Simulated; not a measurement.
Polycrystal shear modulus (GPa) of 34 elemental solids other than molecular ones, computed with PBE (PAW) and with r²SCAN (PAW). The set holds measured phases with no doubt noted on the run or the magnetic state but for the caveats below. 7 more of the class have both values but aren't in it, for one of these reasons: built or high-temperature cells, doubts on the run or the magnetic state, unlike cells, values of zero, layered or molecular crystals. Solids without a value at one level (not run, failed, or a magnetic order lost), or held back for tests, aren't counted.

Every twentieth of the way through the set, in order of the shift (worked out from unrounded values):

| solid | PBE | r²SCAN | shift (%) |
|---|---|---|---|
| double-hcp La | 17.0 | 13.8 | -18.9 |
| hcp Tl | 4.74 | 4.10 | -13.5 |
| body-centred tetragonal In | 5.00 | 4.34 | -13.1 |
| hcp Y | 26.5 | 24.7 | -6.5 |
| fcc Pd | 41.6 | 39.5 | -4.9 |
| fcc Pt | 53.6 | 52.0 | -2.8 |
| hcp Tc | 143 | 146 | +2.3 |
| bcc K | 1.18 | 1.23 | +3.5 |
| fcc Au | 21.5 | 22.7 | +5.4 |
| bcc Rb | 0.88 | 0.93 | +5.9 |
| diamond | 518 | 549 | +5.9 |
| hcp Ru | 197 | 210 | +6.7 |
| fcc Rh | 154 | 164 | +6.7 |
| bcc Ba | 5.76 | 6.15 | +6.8 |
| bcc Cs | 0.62 | 0.67 | +7.8 |
| hcp Ti | 47.4 | 51.9 | +9.4 |
| diamond-structure Si | 62.3 | 68.6 | +10.0 |
| fcc Cu | 52.4 | 59.2 | +12.9 |
| hcp Zr | 34.4 | 40.9 | +18.7 |
| hcp Zn | 41.8 | 52.7 | +26 |
| hcp Cd | 13.6 | 24.7 | +81 |

The shift from PBE to r²SCAN has a median of +6.2 %, and eight in ten lie between -11.9 % and +18.7 %; r²SCAN is the larger in 24 of 34. Each level is at its own cell, so the shift holds the change of volume too.

The program's runs of these crystals have no spin polarisation. Meta-GGA and hybrid levels favour moments, which can bear on fcc Pd, hcp Sc, fcc Pt, hcp Ti, hcp Y, fcc Rh.

Spin–orbit coupling is left out, also for the solids with elements from indium on (body-centred tetragonal In, fcc Pt, hcp Os, bcc Ba, double-hcp La, hcp Tl, fcc Ir, hcp Re, bcc Cs, fcc Pb and 1 more); its size isn't shown.

Each level is taken at its own relaxed cell. The program's density-functional and Hartree–Fock values are scalar-relativistic unless marked +SOC, with PAW data made under PBE.

The program is a code for electronic structure.
